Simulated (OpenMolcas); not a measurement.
**singlet CH5BN+ at 6 levels**

Wanted: a comparison of 6 runs (HF/def2-SVPD, B2PLYP/def2-SVPD, B3LYP/def2-SVPD, PBE0/def2-SVPD, r2SCAN/def2-SVPD, revPBE/def2-SVPD) of singlet CH5BN+. 

The calculation is run with OpenMolcas 26.06.

1 further run of the same task is left out (set aside as unsound or not needed).

## Step 1: The molecule

The species is CH5BN+ (8 atoms), meant as a singlet with charge +1. SMILES of the parent species: `B[N]C`. The shape is that of a PBE0-D4/def2-TZVP optimisation. That shape belongs to the parent species and isn't relaxed for this state.

Bond lengths: B1–N2 1.332 Å, N2–C3 1.390 Å, B1–H4 1.210 Å, B1–H5 1.203 Å, C3–H6 1.096 Å, C3–H7 1.096 Å, C3–H8 1.102 Å. Angles: B1–N2–C3 164.6°, N2–B1–H4 118.7°, N2–B1–H5 121.1°, N2–C3–H6 112.2°, N2–C3–H7 112.2°, N2–C3–H8 109.0°, H4–B1–H5 120.3°, H6–C3–H7 109.2°, H6–C3–H8 107.0°, H7–C3–H8 107.0°.

## Step 2: The energy at HF/def2-SVPD (run 1)

Contents of struct.xyz:

```xyz
8

B     -0.373900     1.096100    -0.965000
N      0.058500     0.275600    -0.008700
C      0.339600    -0.835900     0.776800
H     -1.007800     0.632300    -1.885400
H     -0.143000     2.276400    -0.921600
H     -0.096400    -0.755000     1.778600
H      1.416200    -1.018200     0.865300
H     -0.101000    -1.728600     0.304400
```

Contents of mol.inp:

```
&GATEWAY
 BasLib
 $CurrDir
 Coord
 struct.xyz
 Basis
 def2-SVPD
 Group
 NoSym

&SEWARD

&SCF
 Charge
 1
 Thresholds
 1e-10 1e-07 1e-07 1e-05
 PrOrbitals
 1 1
```

The basis set def2-SVPD is read from a file made from the Basis Set Exchange's data (not shown).

Started as:

```console
$ export MOLCAS_MEM=1860
$ pymolcas mol.inp > mol.log
```

Output:

```text
--- Start Module: gateway ---
[...]
--- Stop Module: gateway /rc=_RC_ALL_IS_WELL_ ---
--- Start Module: seward ---
[...]
      Basis functions          100
--- Stop Module: seward /rc=_RC_ALL_IS_WELL_ ---
[...]
--- Start Module: scf ---
[...]
       Convergence after  21 Iterations
[...]
::    Total SCF energy                               -119.4430260298
[...]
      Total spin, S                                     0.0000000000
[...]
      Total electronic charge=   22.000000
      Total            charge=    1.000000
[...]
      Dipole Moment (debye):
      Origin of the operator (angstrom)=    0.0201    0.1260   -0.0305
                   X= -1.4570E-01               Y= -5.5761E-01               Z= -8.3572E-02           Total=  5.8236E-01
      Center of Charge (angstrom)
[...]
--- Stop Module: scf /rc=_RC_ALL_IS_WELL_ ---
[...]
```

It took 12 s on 1 thread of Arm Neoverse V1, shared host; peak memory 0.56 GiB.

## Step 3: A single-point energy at B2PLYP/def2-SVPD (run 2)

Contents of job.inp:

```
* CH5BN Kohn-Sham DFT
&GATEWAY
BasLib
$CurrDir
BasisSet
B.def2-SVPD....
B1 -0.373900 1.096100 -0.965000 angstrom
End of Basis
BasisSet
N.def2-SVPD....
N2 0.058500 0.275600 -0.008700 angstrom
End of Basis
BasisSet
C.def2-SVPD....
C3 0.339600 -0.835900 0.776800 angstrom
End of Basis
BasisSet
H.def2-SVPD....
H4 -1.007800 0.632300 -1.885400 angstrom
H5 -0.143000 2.276400 -0.921600 angstrom
H6 -0.096400 -0.755000 1.778600 angstrom
H7 1.416200 -1.018200 0.865300 angstrom
H8 -0.101000 -1.728600 0.304400 angstrom
End of Basis
&SEWARD
GridInput
Grid=UltraFine
End of Grid
&SCF
Charge
1
KSDFT
B2PLYP_SCF
Thresholds
1e-10 1e-07 1e-07 1e-05
PrOrbitals
1 1
&MBPT2
Frozen
3
```

The basis set def2-SVPD is read from a file made from the Basis Set Exchange's data (not shown).

Started as:

```console
$ export MOLCAS_MEM=1860
$ pymolcas job.inp > job.log
```

Output:

```text
--- Start Module: gateway ---
[...]
--- Stop Module: gateway /rc=_RC_ALL_IS_WELL_ ---
[...]
      Basis functions          100
[...]
--- Start Module: scf ---
[...]
       Convergence after  20 Iterations
[...]
::    Total KS-DFT energy                            -119.9676774157
[...]
      Total spin, S                                     0.0000000000
[...]
      Total electronic charge=   22.000000
      Total            charge=    1.000000
[...]
      Dipole Moment (debye):
      Origin of the operator (angstrom)=    0.0201    0.1260   -0.0305
                   X= -2.6306E-01               Y= -4.9018E-01               Z= -2.9819E-01           Total=  6.3119E-01
      Center of Charge (angstrom)
[...]
--- Stop Module: scf /rc=_RC_ALL_IS_WELL_ ---
[...]
--- Start Module: mbpt2 ---
[...]
 ###    WARNING: MP2 implementation intended for RHF references only         ###
 ###############################################################################
MBPT2 WARNING: Reference function according to RunFile:KS-DFT
I'll assume you know what you're doing and continue
WARNING!
Default frozen orbitals as non valence orbitals is overwritten by user input.
Default values:   3
[...]
       Reference weight ( Cref**2 )         =        0.80072
::    Total MBPT2 energy                             -120.4666656550
[...]
      Total MBPT2 calculations                           0.34      0.38
--- Stop Module: mbpt2 /rc=_RC_ALL_IS_WELL_ ---
[...]
```

Run time: 48 s. Hardware: 1 thread of Arm Neoverse V1, shared host; peak memory 0.56 GiB.

Runs 3 to 4 aren't shown in full; the table further down has their settings and results.

## Step 4: The energy at r2SCAN/def2-SVPD (run 5)

struct.xyz is that of step 2.

Contents of run.input:

```
* CH5BN Kohn-Sham DFT
>>> EXPORT MOLCAS_PRINT=2

&GATEWAY
  BasLib = $CurrDir
  Coord = struct.xyz
  Basis = def2-SVPD
  Group = NoSym

&SEWARD
  GridInput
  Grid=UltraFine
  End of Grid

&SCF
  Charge = 1
  KSDFT = 2
  1.0 MGGA_X_R2SCAN
  1.0 MGGA_C_R2SCAN
  Thresholds = 1e-10 1e-07 1e-07 1e-05
  PrOrbitals = 1 1
```

The basis set def2-SVPD is read from a file made from the Basis Set Exchange's data (not shown).

Started as:

```console
$ export MOLCAS_MEM=1860
$ pymolcas run.input > run.log
```

Output:

```text
--- Start Module: gateway ---
[...]
--- Stop Module: gateway /rc=_RC_ALL_IS_WELL_ ---
--- Start Module: seward ---
[...]
      Basis functions          100
--- Stop Module: seward /rc=_RC_ALL_IS_WELL_ ---
[...]
--- Start Module: scf ---
[...]
       Convergence after  22 Iterations
[...]
::    Total KS-DFT energy                            -120.1650132564
[...]
      Total spin, S                                     0.0000000000
[...]
      Total electronic charge=   22.000000
      Total            charge=    1.000000
[...]
      Dipole Moment (debye):
      Origin of the operator (angstrom)=    0.0201    0.1260   -0.0305
                   X= -3.2774E-01               Y= -5.1177E-01               Z= -3.9952E-01           Total=  7.2728E-01
      Center of Charge (angstrom)
[...]
--- Stop Module: scf /rc=_RC_ALL_IS_WELL_ ---
[...]
```

It took 79 s on 1 thread of Arm Neoverse V1, shared host; peak memory 0.56 GiB.

## Step 5: The energy at revPBE/def2-SVPD (run 6)

Contents of test.input:

```
* CH5BN Kohn-Sham DFT

&GATEWAY
 BasLib = $CurrDir
 Coord
 8
 bohr
 B     -0.70656860     2.07132881    -1.82358571
 N      0.11054898     0.52080852    -0.01644062
 C      0.64175099    -1.57962207     1.46793925
 H     -1.90446599     1.19487383    -3.56288964
 H     -0.27023084     4.30177255    -1.74157160
 H     -0.18216960    -1.42674322     3.36106689
 H      2.67623014    -1.92411914     1.63518002
 H     -0.19086234    -3.26658058     0.57523263
 Basis = def2-SVPD
 Group = NoSym

&SEWARD
 GridInput
 Grid=UltraFine
 End of Grid

&SCF
 Charge = 1
 KSDFT = revPBE
 Thresholds = 1e-10 1e-07 1e-07 1e-05
 PrOrbitals = 1 1
```

The basis set def2-SVPD is read from a file made from the Basis Set Exchange's data (not shown).

Started as:

```console
$ export MOLCAS_MEM=1860
$ pymolcas test.input > test.log
```

Output:

```text
--- Start Module: gateway ---
[...]
--- Stop Module: gateway /rc=_RC_ALL_IS_WELL_ ---
--- Start Module: seward ---
[...]
      Basis functions          100
--- Stop Module: seward /rc=_RC_ALL_IS_WELL_ ---
[...]
--- Start Module: scf ---
[...]
       Convergence after  24 Iterations
[...]
::    Total KS-DFT energy                            -120.2200068927
[...]
      Total spin, S                                     0.0000000000
[...]
      Total electronic charge=   22.000000
      Total            charge=    1.000000
[...]
      Dipole Moment (debye):
      Origin of the operator (angstrom)=    0.0201    0.1260   -0.0305
                   X= -3.1796E-01               Y= -5.2579E-01               Z= -3.7914E-01           Total=  7.2202E-01
      Center of Charge (angstrom)
[...]
--- Stop Module: scf /rc=_RC_ALL_IS_WELL_ ---
[...]
```

It took 57 s on 1 thread of Arm Neoverse V1, shared host; peak memory 0.56 GiB.

## Step 6: All runs side by side

```tsv
run	level	frozen core orbitals	integration grid	energy (Eh)	HOMO energy (eV)	LUMO energy (eV)	HOMO–LUMO gap (eV)	wall time
1	HF/def2-SVPD	–	–	-119.443026	-19.45	-7.48	11.97	12 s
2	B2PLYP/def2-SVPD	3	UltraFine	-120.102404	-16.85	-10.21	6.64	48 s
3	B3LYP/def2-SVPD	–	UltraFine	-120.250059	-15.09	-11.88	3.21	47 s
4	PBE0/def2-SVPD	–	UltraFine	-120.085393	-15.31	-11.65	3.66	51 s
5	r2SCAN/def2-SVPD	–	UltraFine	-120.165013	-14.09	-12.45	1.64	79 s
6	revPBE/def2-SVPD	–	UltraFine	-120.220007	-13.77	-12.49	1.28	57 s
```

## Step 7: Outcome

| quantity | value |
| --- | --- |
| run 6: total energy | -120.22001 Eh |
| run 6: HOMO energy | -13.77 eV |
| run 6: LUMO energy | -12.49 eV |
| run 6: HOMO–LUMO gap | 1.28 eV |

**Reading.** The HOMO–LUMO gap runs from 1.28 eV (revPBE/def2-SVPD) to 11.97 eV (HF/def2-SVPD). Exact exchange widens orbital gaps. For B2PLYP the log adds the whole second-order term; the table takes 0.27 of it, as the functional is defined. Totals of different functionals can't be ranked against each other. All runs together took 4.9 min, the longest 79 s.
